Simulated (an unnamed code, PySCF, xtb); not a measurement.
Bonds broken one at a time in the series CF3-X. Gas-phase values, no solvent. One relaxed conformer stands for each flexible species; it need not be the lowest. Strings in code marks are SMILES.

Quantity: homolytic bond dissociation enthalpy at 298 K (no spin–orbit term), in eV. Enthalpy corrections at 298 K come from GFN2-xTB frequencies (xtb).

Level 1: PBE-D3(BJ)/def2-TZVP // B3LYP-D3(BJ)/def2-TZVP (PySCF)
Level 2: frozen-core MP2/def2-TZVPP // B3LYP-D3(BJ)/def2-TZVP (unnamed code)
Level 3: PBE/6-31G* // B3LYP-D3(BJ)/def2-TZVP (PySCF)
Level 4: HF/3-21G // B3LYP-D3(BJ)/def2-TZVP (PySCF)

```csv
species,level 2,level 3,level 4
"B–C bond of `BC(F)(F)F`, giving `F[C](F)F` and `[BH2]`",4.46,4.46,3.59
"F–C bond of `FC(F)(F)Cl`, giving `F[C](F)Cl` and `[F]`",5.56,5.63,3.25
"F–C bond of `FC(F)(F)[SiH3]`, giving `F[C](F)[SiH3]` and `[F]`",5.43,5.52,3.24
"C–Si bond of `FC(F)(F)[SiH3]`, giving `F[C](F)F` and `[SiH3]`",3.68,3.52,2.65
"C–Br bond of `FC(F)(F)Br`, giving `F[C](F)F` and `[Br]`",3.28,3.29,1.40
```

Problem. What does level 1 give for each?

Solution. 
- B–C bond of `BC(F)(F)F`, giving `F[C](F)F` and `[BH2]`: 4.34
- F–C bond of `FC(F)(F)Cl`, giving `F[C](F)Cl` and `[F]`: 5.39
- F–C bond of `FC(F)(F)[SiH3]`, giving `F[C](F)[SiH3]` and `[F]`: 5.26
- C–Si bond of `FC(F)(F)[SiH3]`, giving `F[C](F)F` and `[SiH3]`: 3.49
- C–Br bond of `FC(F)(F)Br`, giving `F[C](F)F` and `[Br]`: 3.25
